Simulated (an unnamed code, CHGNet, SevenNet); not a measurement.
Zn3P2 (P4₂/nmc, No. 137): properties by level of theory

| level (code) | lattice constant a (Å) | lattice parameter c (Å) |
|---|---|---|
| CHGNet 0.3.0 | [?] | [?] |
| SevenNet-0 | 8.103 | 11.530 |
| SevenNet-l3i5 | 8.108 | 11.496 |
| LDA (unnamed code) | [?] | [?] |
| r²SCAN+rVV10 (unnamed code) | 8.000 | 11.285 |

### Question
What belongs in the gaps?

### Answer

- CHGNet 0.3.0, lattice constant a (Å): 8.090
- CHGNet 0.3.0, lattice parameter c (Å): 11.560
- LDA (unnamed code), lattice constant a (Å): 7.892
- LDA (unnamed code), lattice parameter c (Å): 11.108

Caveats: the relaxation could not lower the start's symmetry, so the cell can be a saddle point above a distorted one (CHGNet 0.3.0, SevenNet-0, SevenNet-l3i5). The unnamed code's density-functional and Hartree–Fock values are scalar-relativistic unless marked +SOC, with PAW data made under PBE.

The computed numbers hold no vibrational or temperature effects.
